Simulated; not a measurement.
Results of PBE (PAW) for spinel ZnGa2O4.

Settings: plane-wave cutoff 520 eV, 8×8×8 k mesh, Fermi–Dirac smearing 0.01 eV, scalar-relativistic PAW data made under PBE.

Shape and atoms are relaxed at each volume.

Pressure at four volumes; x = ln(V/10.766 Å³). One pressure is withheld.

```json
[
 {"V (Å³/atom)": "10.335", "x": "-0.0409", "P (GPa)": "?"},
 {"V (Å³/atom)": "10.551", "x": "-0.0202", "P (GPa)": "3.57"},
 {"V (Å³/atom)": "10.766", "x": "0.0000", "P (GPa)": "0.00"},
 {"V (Å³/atom)": "11.197", "x": "0.0393", "P (GPa)": "-6.06"}
]
```

**Question.** Pass a parabola P(x) through the three rows shown, estimate the bulk modulus and its pressure derivative near zero pressure, and predict the withheld pressure.

**Answer.** Slopes between the rows: (0.00 − (3.57))/(0.0000 − (-0.0202)) = -176.73 and (-6.06 − (0.00))/(0.0393 − (0.0000)) = -154.20 GPa. Their difference over the span 0.0595 is c = 22.53/0.0595 = 378.7 GPa, so P(x) = 3.57 + (-176.73)(x − (-0.0202)) + 378.7 (x − (-0.0202))(x − (0.0000)). At the middle row B = −dP/dx = −[-176.73 + 378.7 × 0.0202] = 169.1 GPa, and B′ = dB/dP = 2c/B = 4.5. At x = -0.0409 the parabola gives 7.55 GPa; the run gives 7.57 GPa. The Birch–Murnaghan fit to the energies at all volumes has B0 = 169 GPa and B′ = 4.5.

Note: the bulk modulus comes from volumes at which shape and atoms were relaxed.
